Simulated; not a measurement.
Ideal-gas functions of `C[O][MgH]` at 800 K and 1 bar, from a frequency run at PBE0-D4/def2-TZVP.

Molar mass 56.35 g/mol, point group C3v (symmetry number 3), electronic degeneracy 1, moments of inertia 3.153, 110.926, 110.926 u Å². Harmonic wavenumbers (cm⁻¹, unscaled): 102, 102, 323, 323, 610, 1190, 1190, 1276, 1485, 1494, 1494, 1657, 2966, 3015, 3015.

Use S(trans) = R[1.5 ln M + 2.5 ln T − 1.1517]; rotational temperatures θ = 24.2544 K / I; S(rot) = R[ln(√π/σ · √(T³/θAθBθC)) + 1.5]; for each mode x = 1.438777 ν̃/T, S = R[x/(eˣ − 1) − ln(1 − e⁻ˣ)] and H = RT x/(eˣ − 1); 1 cm⁻¹ = 0.0119627 kJ/mol; R = 8.31446 J/(mol·K).

**Question.** By hand: the entropy, in J/(mol·K).

**Answer.** Translation 179.7. Rotation: θ = 7.6925, 0.2187, 0.2187 K, giving 95.6. Vibration, mode by mode: 22.43, 22.43, 12.95, 12.95, 7.95, 3.41, 3.41, 3.02, 2.25, 2.22, 2.22, 1.76, 0.26, 0.24, 0.24, in all 97.7. Electronic 0.0. Sum 373.0 J/(mol·K).

**Question.** By hand: H − E and G − E in kJ/mol, counted from the electronic energy.

**Answer.** Zero-point energy ½ × 20242 × 0.0119627 = 121.1; thermal vibration 36.6; translation, rotation and pV give 4 RT = 26.6. H − E = 184.3 kJ/mol, and G − E = 184.3 − 800 × 373.0/1000 = -114.1 kJ/mol.

Vibration gives 26 % of the entropy, 44.9 J/(mol·K) of it from the modes under 150 cm⁻¹: soft modes count most, and the harmonic formula is weakest for them.

Wall times of runs on this molecule (7 atoms): PBE0-D4/def2-TZVP relaxation, 11 s; PBE0-D4/def2-TZVP vibrational analysis, 50 s. They ran on 2 threads (processor not recorded). The program was a development build.
